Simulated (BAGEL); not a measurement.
# SiHClO (SMILES O[Si]Cl) at HF/STO-3G (density fitting with qzvpp-jkfit)

Aim: the vertical singlet–triplet gap of SiHClO at HF/STO-3G (density fitting with qzvpp-jkfit), from 2 runs. 

Program for the calculation: BAGEL 1.2.2.

19 further runs of the same task are left out: 1 that didn't finish, 18 set aside as unsound or not needed.

### 1 The system as given

The species is SiHClO (4 atoms), meant as a singlet with charge 0. As SMILES, `O[Si]Cl`. The coordinates come from a PBE0-D4/def2-TZVP relaxation.

Bond lengths: O1–Si2 1.637 Å, Si2–Cl3 2.110 Å, O1–H4 0.963 Å. Angles: O1–Si2–Cl3 101.3°, Si2–O1–H4 120.4°.

### 2 A single-point energy at HF/STO-3G (density fitting with qzvpp-jkfit)

hf.json

```json
{ "bagel" : [

{
  "title" : "molecule",
  "basis" : "sto-3g",
  "df_basis" : "qzvpp-jkfit",
  "angstrom" : "true",
  "geometry" : [
    { "atom" : "O", "xyz" : [      -0.911800,       0.450200,      -0.308700 ] },
    { "atom" : "Si", "xyz" : [      -0.434200,      -0.789700,       0.647000 ] },
    { "atom" : "Cl", "xyz" : [       1.662300,      -0.701000,       0.421400 ] },
    { "atom" : "H", "xyz" : [      -0.260800,       0.980400,      -0.780000 ] }
  ]
},

{
  "title" : "hf"
},

{
  "title" : "print",
  "file" : "orbitals.molden",
  "orbitals" : "true"
}

]}
```

Launch:

```bash
$ BAGEL_NUM_THREADS=1 BAGEL hf.json > hf.out
```

The log of the run:

```text
* using 1 threads per process

  ===============================================================
  ===============================================================

  *** Geometry ***

  { "atom" : "O", "xyz" : [     -1.723052,      0.850755,     -0.583358 ] },
  { "atom" : "Si", "xyz" : [     -0.820519,     -1.492317,      1.222653 ] },
  { "atom" : "Cl", "xyz" : [      3.141292,     -1.324698,      0.796331 ] },
  { "atom" : "H", "xyz" : [     -0.492841,      1.852687,     -1.473986 ] },

  Number of auxiliary basis functions:      351

  Since a DF basis is specified, we compute 2- and 3-index integrals:
    o Being stored without compression. Storage requirement is 0.002 GB

  Number of basis functions:       24
  Number of electrons      :       40

    * METHOD: MOLECULE                             0.08

  *** RHF ***

  === Nuclear Repulsion ===
   131.4278282395

      * DIIS with orbital gradients will be used.

  === RHF iteration (sto-3g) ===
      0       -814.59276614          0.01676067           0.01
      1       -814.64842450          0.00705708           0.01
      2       -814.65661404          0.00101310           0.01
      3       -814.65696289          0.00021606           0.01
      4       -814.65698619          0.00006758           0.01
      5       -814.65698866          0.00001495           0.01
      6       -814.65698877          0.00000263           0.01
      7       -814.65698878          0.00000059           0.01
      8       -814.65698878          0.00000006           0.01
      9       -814.65698878          0.00000002           0.01
     10       -814.65698878          0.00000001           0.01
    * SCF iteration converged.

    * Permanent dipole moment:
           (    0.866141,    -0.168878,     0.070724) a.u.

    * METHOD: HF                                   0.16

    * METHOD: PRINT                                0.00

  ===============================================================
```

It took 0.36 s on 1 thread of Arm Neoverse V1, shared host.

### 3 The triplet, same level

calc.json

```json
{ "bagel" : [

{
  "title" : "molecule",
  "basis" : "sto-3g",
  "df_basis" : "qzvpp-jkfit",
  "angstrom" : "true",
  "geometry" : [
    { "atom" : "O", "xyz" : [   -0.911800,    0.450200,   -0.308700 ] },
    { "atom" : "Si", "xyz" : [   -0.434200,   -0.789700,    0.647000 ] },
    { "atom" : "Cl", "xyz" : [    1.662300,   -0.701000,    0.421400 ] },
    { "atom" : "H", "xyz" : [   -0.260800,    0.980400,   -0.780000 ] }
  ]
},
{
  "title" : "uhf",
  "nopen" : 2
},
{
  "title" : "print",
  "file" : "orbitals.molden",
  "orbitals" : "true"
}

]}
```

Launch:

```bash
$ BAGEL_NUM_THREADS=1 BAGEL calc.json > calc.out
```

The log of the run:

```text
* using 1 threads per process

  ===============================================================
  ===============================================================

  *** Geometry ***

  { "atom" : "O", "xyz" : [     -1.723052,      0.850755,     -0.583358 ] },
  { "atom" : "Si", "xyz" : [     -0.820519,     -1.492317,      1.222653 ] },
  { "atom" : "Cl", "xyz" : [      3.141292,     -1.324698,      0.796331 ] },
  { "atom" : "H", "xyz" : [     -0.492841,      1.852687,     -1.473986 ] },

  Number of auxiliary basis functions:      351

  Since a DF basis is specified, we compute 2- and 3-index integrals:
    o Being stored without compression. Storage requirement is 0.002 GB

  Number of basis functions:       24
  Number of electrons      :       40

    * METHOD: MOLECULE                             0.08

  *** Open-shell HF ***

  === Nuclear Repulsion ===
   131.4278282395

      * DIIS with orbital gradients will be used.

  === UHF iteration (sto-3g) ===
      0       -814.49284036          0.02797855           0.02
      1       -814.54231480          0.00687296           0.02
      2       -814.54685162          0.00265375           0.02
      3       -814.54759435          0.00110678           0.02
      4       -814.54799964          0.00028888           0.02
      5       -814.54807969          0.00007192           0.02
      6       -814.54809134          0.00002883           0.02
      7       -814.54809318          0.00001051           0.02
      8       -814.54809329          0.00000606           0.02
      9       -814.54809336          0.00000231           0.02
     10       -814.54809336          0.00000040           0.02
     11       -814.54809336          0.00000014           0.02
     12       -814.54809336          0.00000005           0.02
     13       -814.54809336          0.00000002           0.02
     14       -814.54809336          0.00000001           0.02
    * SCF iteration converged.

    * S^2 (UHF) is 2.0012

    * Permanent dipole moment:
           (    1.032332,     0.386364,    -0.385201) a.u.

    * METHOD: UHF                                  0.34

    * METHOD: PRINT                                0.00

  ===============================================================
```

Wall time 0.56 s (1 thread of Arm Neoverse V1, shared host).

### 4 Outcome

Level: HF/STO-3G (density fitting with qzvpp-jkfit).

| quantity | value |
| --- | --- |
| singlet: total energy | -814.65699 Eh |
| singlet: dipole moment | 2.25 D |
| singlet: HOMO energy | -7.74 eV |
| singlet: LUMO energy | 5.61 eV |
| singlet: HOMO–LUMO gap | 13.36 eV |
| triplet: total energy | -814.54809 Eh |
| triplet: dipole moment | 2.97 D |
| triplet: ⟨S²⟩ | 2.001 |
| vertical energy of the triplet above the singlet | 2.963 eV |

At this shape the triplet lies 2.96 eV (68 kcal/mol) above the singlet. In a minimal basis such a difference can be off by several eV, whatever the method.
